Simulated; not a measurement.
The input, for the program:

```yaml
crystal:
  periodic: [false, false, false]
  atoms:
    - {symbol: B, position_ang: [0.000000, 0.000000, 0.000000]}
    - {symbol: F, position_ang: [0.000000, 0.000000, 1.263100]}
basis:
  gaussian: {orbitals: 6-31G}
total_charge: 1
magnetization: {spin_polarized: false, initial_magnetization: 1}
correlation: {active_space: {ras: {orbitals: [4, 1, 11], electrons: 29, max_holes: 2, max_particles: 2}, fixed_orbitals: true}}
accuracy: high
```

```sh
$ dft run in.yaml --threads 1 --pin off --events-out ev --progress --plain --max-ram 2393MiB
```

**Question.** One thing in this input was set wrong on purpose, beside settings that are merely unusual. What is the gravest fault, and what does the program do?

**Answer.** Electron count of the space is wrong. How the run ends: stopped by an error.
```
352 factors; integrals over basis functions are off by at most 3.4e-9 eV
mean field evaluation 1: about -3357.9100 eV, gradient 6.3e1 eV
mean field evaluation 2: about -3357.9193 eV, gradient 6.2e1 eV
mean field evaluation 4: about -3365.6424 eV, gradient 3.0e0 eV
mean field evaluation 8: about -3365.7170 eV, gradient 7.5e-2 eV
mean field evaluation 16: about -3365.7170 eV, gradient 9.3e-9 eV
mean field -3365.71701308 eV, -123.6878188658 hartree, gradient 9.3e-9 eV, S^2 0.750000; 3 other end points of the search recorded, 0 dependent functions left out
reference -3365.71701308 eV, -123.6878188658 hartree; 7, 6 occupied and 11, 12 virtual orbitals, 352 factors
Error: 29 electrons in 16 orbitals form no window around the highest filled level of the reference
```

The run behind this (2 atoms in its input) lasted 0.88 s of wall time on one thread of AMD EPYC. The host was shared, and the program was a development build.
